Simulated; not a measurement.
Results of LDA (plane waves, PAW) for 1T (CdI2-type) ZrTe₂.

Settings: plane-wave cutoff 520 eV, 18×18×8 k mesh (along the axes of the cell as run), Fermi–Dirac smearing 0.05 eV, scalar-relativistic PAW data made under PBE.

Energies at three volumes about the minimum:

| V (Å³/atom) | E − E_lowest (meV/atom) |
|---|---|
| 27.096 | 1.35 |
| 27.649 | 0.00 |
| 28.202 | 1.18 |

Q: Fit a parabola by hand: where is the minimum, and what is the bulk modulus?

A: Slopes: (0.00 − 1.35)/(27.649 − 27.096) = -2.441 and (1.18 − 0.00)/(28.202 − 27.649) = 2.134 meV/Å³. Curvature E″ = 2 × (2.134 − (-2.441))/(28.202 − 27.096) = 8.273 meV/Å⁶. From the middle of the first interval, the slope vanishes at V0 = 27.3725 − (-2.441)/8.273 = 27.668 Å³/atom. B = V0 E″ = 27.668 × 8.273 meV/Å³ × 0.1602 GPa per meV/Å³ = 36.7 GPa. The full Birch–Murnaghan fit to all volumes gives V0 = 27.652 Å³/atom and B0 = 36.3 GPa.

Shape and atoms are relaxed at each volume.

Note: the relaxation could not lower the start's symmetry, so the cell can be a saddle point above a distorted one.
